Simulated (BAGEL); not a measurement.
**One shape, several levels: C3H6S (thietane)**

Aim: a comparison of 4 runs (B3LYP/6-31G*, B3LYP/cc-pVDZ, PBE0/cc-pVDZ, RI-MP2/cc-pVDZ) of C3H6S (thietane). 

The results are computed with BAGEL 1.2.2.

**1. Starting point**

C3H6S: 10 atoms, total charge 0, spin state singlet. As SMILES, `C1CSC1`. Geometry: relaxed at PBE0-D4/def2-TZVP.

Bond lengths: C1–C2 1.533 Å, C2–S3 1.830 Å, C1–C4 1.533 Å, S3–C4 1.830 Å, C1–H5 1.093 Å, C1–H6 1.091 Å, C2–H7 1.092 Å, C2–H8 1.089 Å, C4–H9 1.089 Å, C4–H10 1.092 Å. Some angles: C1–C2–S3 90.9°, C2–C1–C4 96.0°, C2–S3–C4 77.0°, C1–C4–S3 90.9°, C1–C2–H7 113.4°, C1–C2–H8 116.6°, S3–C2–H7 111.0°, S3–C2–H8 114.5°, C2–C1–H5 115.7°, C2–C1–H6 110.3°.

**2. A single-point energy at B3LYP/6-31G(d) (density fitting with cc-pvqz-jkfit, spherical functions) (run 1)**

The input, job.json:

```json
{ "bagel" : [

{
  "title" : "molecule",
  "basis" : "6-31gs.json",
  "df_basis" : "cc-pvqz-jkfit",
  "angstrom" : true,
  "geometry" : [
    { "atom" : "C", "xyz" : [   -0.553650,    0.401340,   -0.248380 ] },
    { "atom" : "C", "xyz" : [   -0.269940,   -1.103970,   -0.307740 ] },
    { "atom" : "S", "xyz" : [    0.943050,   -0.957110,    1.055030 ] },
    { "atom" : "C", "xyz" : [    0.727570,    0.775450,    0.505620 ] },
    { "atom" : "H", "xyz" : [   -0.696780,    0.894710,   -1.212880 ] },
    { "atom" : "H", "xyz" : [   -1.428770,    0.596740,    0.373390 ] },
    { "atom" : "H", "xyz" : [    0.217860,   -1.417360,   -1.232630 ] },
    { "atom" : "H", "xyz" : [   -1.107750,   -1.767310,   -0.096730 ] },
    { "atom" : "H", "xyz" : [    0.624440,    1.496320,    1.315660 ] },
    { "atom" : "H", "xyz" : [    1.543970,    1.081200,   -0.151340 ] }
  ]
},
{ "title" : "ks", "xc_func" : "b3lyp" },
{ "title" : "print", "file" : "orbitals.molden", "orbitals" : true }

]}
```

The basis set 6-31G* is read from a file made from the Basis Set Exchange's data (not shown).

Started as:

```
$ BAGEL_NUM_THREADS=1 BAGEL job.json > job.out
```

Standard output:

```text
* using 1 threads per process

  ===============================================================
  ===============================================================

  *** Geometry ***

  { "atom" : "C", "xyz" : [     -1.046247,      0.758423,     -0.469370 ] },
  { "atom" : "C", "xyz" : [     -0.510113,     -2.086201,     -0.581544 ] },
  { "atom" : "S", "xyz" : [      1.782106,     -1.808676,      1.993718 ] },
  { "atom" : "C", "xyz" : [      1.374908,      1.465388,      0.955483 ] },
  { "atom" : "H", "xyz" : [     -1.316723,      1.690757,     -2.292011 ] },
  { "atom" : "H", "xyz" : [     -2.699984,      1.127675,      0.705605 ] },
  { "atom" : "H", "xyz" : [      0.411696,     -2.678422,     -2.329333 ] },
  { "atom" : "H", "xyz" : [     -2.093344,     -3.339732,     -0.182793 ] },
  { "atom" : "H", "xyz" : [      1.180021,      2.827635,      2.486237 ] },
  { "atom" : "H", "xyz" : [      2.917680,      2.043172,     -0.285991 ] },

  Number of auxiliary basis functions:      772

  Since a DF basis is specified, we compute 2- and 3-index integrals:
    o Being stored without compression. Storage requirement is 0.032 GB

  Number of basis functions:       72
  Number of electrons      :       40

    * METHOD: MOLECULE                             1.07

  *** Kohn-Sham DFT ***

    * Removing 20276 points whose weight is below 1.00e-10
    * Grid points: 128784

  === Nuclear Repulsion ===
   165.2186187261

       - DIIS with orbital gradients will be used.

  === KS iteration (b3lyp / 6-31gs.json) ===
      0       -468.82478245          0.19659702           0.58
      1       -391.56333408          0.21698923           0.57
      2       -450.94806777          0.12237184           0.58
      3       -497.75138763          0.16155136           0.58
      4       -504.89283943          0.11660020           0.57
      5       -505.09662799          0.11850837           0.57
[... 14 lines of this table left out ...]
     20       -516.09023782          0.00000007           0.57
     21       -516.09023782          0.00000001           0.57
    * SCF iteration converged.

    * Permanent dipole moment:
           (    0.410108,    -0.440406,     0.514656) a.u.

    * METHOD: KS                                  13.57

    * METHOD: PRINT                                0.02

  ===============================================================
```

Wall time 15 s (1 thread of Arm Neoverse N1, shared host); peak memory 0.46 GiB.

**3. The energy at B3LYP/cc-pVDZ (density fitting with cc-pvqz-jkfit) (run 2)**

The input, calc.json:

```json
{ "bagel" : [

{
  "title" : "molecule",
  "basis" : "cc-pvdz.json",
  "df_basis" : "cc-pvqz-jkfit",
  "angstrom" : true,
  "geometry" : [
    { "atom" : "C", "xyz" : [      -0.553650,       0.401340,      -0.248380 ] },
    { "atom" : "C", "xyz" : [      -0.269940,      -1.103970,      -0.307740 ] },
    { "atom" : "S", "xyz" : [       0.943050,      -0.957110,       1.055030 ] },
    { "atom" : "C", "xyz" : [       0.727570,       0.775450,       0.505620 ] },
    { "atom" : "H", "xyz" : [      -0.696780,       0.894710,      -1.212880 ] },
    { "atom" : "H", "xyz" : [      -1.428770,       0.596740,       0.373390 ] },
    { "atom" : "H", "xyz" : [       0.217860,      -1.417360,      -1.232630 ] },
    { "atom" : "H", "xyz" : [      -1.107750,      -1.767310,      -0.096730 ] },
    { "atom" : "H", "xyz" : [       0.624440,       1.496320,       1.315660 ] },
    { "atom" : "H", "xyz" : [       1.543970,       1.081200,      -0.151340 ] }
  ]
},

{
  "title" : "ks",
  "xc_func" : "b3lyp"
},

{
  "title" : "print",
  "file" : "orbitals.molden",
  "orbitals" : true
}

]}
```

The basis set cc-pVDZ is read from a file made from the Basis Set Exchange's data (not shown).

Started as:

```
$ BAGEL_NUM_THREADS=1 BAGEL calc.json > calc.out
```

Standard output:

```text
* using 1 threads per process

  ===============================================================
  ===============================================================

  *** Geometry ***

  { "atom" : "C", "xyz" : [     -1.046247,      0.758423,     -0.469370 ] },
  { "atom" : "C", "xyz" : [     -0.510113,     -2.086201,     -0.581544 ] },
  { "atom" : "S", "xyz" : [      1.782106,     -1.808676,      1.993718 ] },
  { "atom" : "C", "xyz" : [      1.374908,      1.465388,      0.955483 ] },
  { "atom" : "H", "xyz" : [     -1.316723,      1.690757,     -2.292011 ] },
  { "atom" : "H", "xyz" : [     -2.699984,      1.127675,      0.705605 ] },
  { "atom" : "H", "xyz" : [      0.411696,     -2.678422,     -2.329333 ] },
  { "atom" : "H", "xyz" : [     -2.093344,     -3.339732,     -0.182793 ] },
  { "atom" : "H", "xyz" : [      1.180021,      2.827635,      2.486237 ] },
  { "atom" : "H", "xyz" : [      2.917680,      2.043172,     -0.285991 ] },

  Number of auxiliary basis functions:      772

  Since a DF basis is specified, we compute 2- and 3-index integrals:
    o Being stored without compression. Storage requirement is 0.050 GB

  Number of basis functions:       90
  Number of electrons      :       40

    * METHOD: MOLECULE                             1.12

  *** Kohn-Sham DFT ***

    * Removing 20276 points whose weight is below 1.00e-10
    * Grid points: 128784

  === Nuclear Repulsion ===
   165.2186187261

       - DIIS with orbital gradients will be used.

  === KS iteration (b3lyp / cc-pvdz.json) ===
      0       -489.95562575          0.11723892           0.72
      1       -488.22796675          0.13827882           0.70
      2       -487.11982223          0.15953082           0.70
      3       -508.26413743          0.09033817           0.70
      4       -506.23985252          0.13394674           0.70
      5       -512.19715391          0.06975954           0.70
      6       -515.65842151          0.02329531           0.70
      7       -515.99181758          0.01412468           0.70
      8       -516.09807860          0.00467469           0.70
      9       -516.10046475          0.00514760           0.70
     10       -516.11503879          0.00012618           0.70
     11       -516.11505150          0.00002985           0.70
     12       -516.11505219          0.00000780           0.70
     13       -516.11505221          0.00000227           0.70
     14       -516.11505222          0.00000074           0.70
     15       -516.11505222          0.00000056           0.70
     16       -516.11505222          0.00000006           0.71
     17       -516.11505222          0.00000002           0.70
     18       -516.11505222          0.00000001           0.71
    * SCF iteration converged.

    * Permanent dipole moment:
           (    0.372027,    -0.392358,     0.450358) a.u.

    * METHOD: KS                                  14.61

    * METHOD: PRINT                                0.03

  ===============================================================
```

Run time: 16 s. Hardware: 1 thread of Arm Neoverse N1, shared host; peak memory 0.54 GiB.

Run 3 isn't shown in full; the table further down has it.

**4. A single-point energy at RI-MP2/cc-pVDZ (density fitting with cc-pvqz-jkfit) (run 4)**

Edit calc.json of step 3 so:

```diff
@@ -6,3 +6,3 @@
   "df_basis" : "cc-pvqz-jkfit",
-  "angstrom" : true,
+  "angstrom" : "true",
   "geometry" : [
@@ -22,4 +22,3 @@
 {
-  "title" : "ks",
-  "xc_func" : "b3lyp"
+  "title" : "hf"
 },
@@ -27,5 +26,4 @@
 {
-  "title" : "print",
-  "file" : "orbitals.molden",
-  "orbitals" : true
+  "title" : "mp2",
+  "ncore" : 8
 }
```

The basis set cc-pVDZ is read from a file made from the Basis Set Exchange's data (not shown).

Started as:

```
$ BAGEL_NUM_THREADS=1 BAGEL calc.json > calc.out
```

Standard output:

```text
* using 1 threads per process

  ===============================================================
  ===============================================================

  *** Geometry ***

  { "atom" : "C", "xyz" : [     -1.046247,      0.758423,     -0.469370 ] },
  { "atom" : "C", "xyz" : [     -0.510113,     -2.086201,     -0.581544 ] },
  { "atom" : "S", "xyz" : [      1.782106,     -1.808676,      1.993718 ] },
  { "atom" : "C", "xyz" : [      1.374908,      1.465388,      0.955483 ] },
  { "atom" : "H", "xyz" : [     -1.316723,      1.690757,     -2.292011 ] },
  { "atom" : "H", "xyz" : [     -2.699984,      1.127675,      0.705605 ] },
  { "atom" : "H", "xyz" : [      0.411696,     -2.678422,     -2.329333 ] },
  { "atom" : "H", "xyz" : [     -2.093344,     -3.339732,     -0.182793 ] },
  { "atom" : "H", "xyz" : [      1.180021,      2.827635,      2.486237 ] },
  { "atom" : "H", "xyz" : [      2.917680,      2.043172,     -0.285991 ] },

  Number of auxiliary basis functions:      772

  Since a DF basis is specified, we compute 2- and 3-index integrals:
    o Being stored without compression. Storage requirement is 0.050 GB

  Number of basis functions:       90
  Number of electrons      :       40

    * METHOD: MOLECULE                             1.13

  *** RHF ***

  === Nuclear Repulsion ===
   165.2186187261

      * DIIS with orbital gradients will be used.

  === RHF iteration (cc-pvdz.json) ===
      0       -514.49860233          0.01232959           0.19
      1       -514.58769978          0.00580834           0.19
      2       -514.60473195          0.00174921           0.19
      3       -514.60651038          0.00019354           0.19
      4       -514.60653555          0.00004907           0.19
      5       -514.60653804          0.00001282           0.19
      6       -514.60653826          0.00000375           0.19
      7       -514.60653828          0.00000099           0.19
      8       -514.60653828          0.00000025           0.19
      9       -514.60653828          0.00000008           0.18
     10       -514.60653828          0.00000002           0.19
     11       -514.60653828          0.00000001           0.19
    * SCF iteration converged.

    * Permanent dipole moment:
           (    0.427815,    -0.452979,     0.522023) a.u.

    * METHOD: HF                                   2.60

  *** RHF ***

  === Nuclear Repulsion ===
   165.2186187261

      * DIIS with orbital gradients will be used.

  === RHF iteration (cc-pvdz.json) ===
      0       -514.60653828          0.00000000           0.18
    * SCF iteration converged.

    * Permanent dipole moment:
           (    0.427816,    -0.452979,     0.522023) a.u.

  === DF-MP2 calculation ===

    * freezing 8 orbitals
    * 3-index integral transformation done
    * assembly done

      MP2 correlation energy:   -0.5539594531      0.12

      MP2 total energy:       -515.1604977325

    * METHOD: MP2                                  0.52

  ===============================================================
```

It took 4.5 s on 1 thread of Arm Neoverse N1, shared host; peak memory 0.17 GiB.

**5. Overview of the runs**

| run | level | frozen core orbitals | energy (Eh) | dipole moment (D) | HOMO energy (eV) | LUMO energy (eV) | wall time |
| --- | --- | --- | --- | --- | --- | --- | --- |
| 1 | B3LYP/6-31G* (density fitting with cc-pvqz-jkfit, spherical functions) | – | -516.090238 | 2.01 | -5.89 | 0.36 | 15 s |
| 2 | B3LYP/cc-pVDZ (density fitting with cc-pvqz-jkfit) | – | -516.115052 | 1.79 | -5.89 | 0.38 | 16 s |
| 3 | PBE0/cc-pVDZ (density fitting with cc-pvqz-jkfit) | – | -515.820356 | 1.88 | -6.16 | 0.59 | 16 s |
| 4 | RI-MP2/cc-pVDZ (density fitting with cc-pvqz-jkfit) | 8 | -515.160498 | – | – | – | 4.5 s |

**6. Summary of results**

```
                                          quantity          value
                               run 4: total energy  -515.16050 Eh
run 4: correlation energy (8 core orbitals frozen)     -554.0 mEh
```

Over runs 1, 2, 3 the dipole moment (its size) runs from 1.79 D (B3LYP/cc-pVDZ) to 2.01 D (B3LYP/6-31G*). Over runs 1, 2, 3 the HOMO–LUMO gap runs from 6.24 eV (B3LYP/6-31G*) to 6.75 eV (PBE0/cc-pVDZ). The two ends differ in method and basis. Totals of different functionals can't be ranked against each other. All runs together took 52 s, the longest 16 s.
